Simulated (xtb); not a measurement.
xtb input (GFN2-xTB):

```bash
xtb mol.xyz --gfn 2 --sp --chrg 1 --uhf 0
```
mol.xyz:
```
4

O     -0.02110053     1.07219571    -0.07455918
H     -0.94565317     1.39081582     0.04769402
Cl     0.03136922    -0.67222547    -0.00316626
H      0.58118065     1.45945141     0.60260595
```

End of the output:

```
         :::::::::::::::::::::::::::::::::::::::::::::::::::::
         ::                     SUMMARY                     ::
         :::::::::::::::::::::::::::::::::::::::::::::::::::::
         :: total energy              -9.063875272808 Eh    ::
         :: gradient norm              0.032624029152 Eh/a0 ::
         :: HOMO-LUMO gap              3.840987065534 eV    ::
         ::.................................................::
         :: SCC energy                -9.091082238268 Eh    ::
         :: -> isotropic ES            0.140894281555 Eh    ::
         :: -> anisotropic ES         -0.013550299669 Eh    ::
         :: -> anisotropic XC         -0.008431294996 Eh    ::
         :: -> dispersion             -0.000619002402 Eh    ::
         :: repulsion energy           0.027206965460 Eh    ::
         :: add. restraining           0.000000000000 Eh    ::
         :: total charge               1.000000000000 e     ::
         :::::::::::::::::::::::::::::::::::::::::::::::::::::

           -------------------------------------------------
          |                Property Printout                |
           -------------------------------------------------

    * Orbital Energies and Occupations

         #    Occupation            Energy/Eh            Energy/eV
      -------------------------------------------------------------
         1        2.0000           -1.3015506             -35.4170
         2        2.0000           -1.0281324             -27.9769
         3        2.0000           -0.9238281             -25.1386
         4        2.0000           -0.8877184             -24.1560
         5        2.0000           -0.8524058             -23.1951
         6        2.0000           -0.7005552             -19.0631
         7        2.0000           -0.6938052             -18.8794 (HOMO)
         8                         -0.5526515             -15.0384 (LUMO)
         9                         -0.2649661              -7.2101
        10                         -0.2538195              -6.9068
        11                         -0.2472247              -6.7273
        12                         -0.2465385              -6.7087
        13                         -0.2287284              -6.2240
        14                         -0.1735538              -4.7226
Note: The following floating-point exceptions are signalling: IEEE_UNDERFLOW_FLAG IEEE_DENORMAL
normal termination of xtb
        15                         -0.0770231              -2.0959
      -------------------------------------------------------------
                  HL-Gap            0.1411537 Eh            3.8410 eV
             Fermi-level           -0.6232283 Eh          -16.9589 eV

     #   Z          covCN         q      C6AA      α(0)
     1   8 O        2.524    -0.178    16.960     5.562
     2   1 H        0.802     0.453     0.398     0.991
     3  17 Cl       0.921     0.271    91.417    14.627
     4   1 H        0.802     0.453     0.398     0.991

 Mol. C6AA /au·bohr⁶  :        222.116170
 Mol. C8AA /au·bohr⁸  :       7135.246303
 Mol. α(0) /au        :         22.171222

Wiberg/Mayer (AO) data.
largest (>0.10) Wiberg bond orders for each atom

 ---------------------------------------------------------------------------
     #   Z sym  total        # sym  WBO       # sym  WBO       # sym  WBO
 ---------------------------------------------------------------------------
     1   8 O    2.524 --     3 Cl   0.944     2 H    0.790     4 H    0.790
     2   1 H    0.794 --     1 O    0.790
     3  17 Cl   0.953 --     1 O    0.944
     4   1 H    0.794 --     1 O    0.790
 ---------------------------------------------------------------------------

Topologies differ in total number of bonds
Writing topology from bond orders to xtbtopo.mol

molecular dipole:
                 x           y           z       tot (Debye)
 q only:       -0.289       1.737       0.581
   full:       -0.279       1.034       0.640       3.171
molecular quadrupole (traceless):
                xx          xy          yy          xz          yz          zz
 q only:       -1.442      -1.143       4.996       0.739       2.377      -3.553
  q+dip:       -1.653      -1.551       5.950       0.904       3.359      -4.297
   full:       -2.339      -1.603       7.371       0.930       3.242      -5.032

           -------------------------------------------------
          | TOTAL ENERGY               -9.063875272808 Eh   |
          | GRADIENT NORM               0.032624029152 Eh/α |
          | HOMO-LUMO GAP               3.840987065534 eV   |
           -------------------------------------------------

------------------------------------------------------------------------
------------------------------------------------------------------------
 total:
 SCF:
```
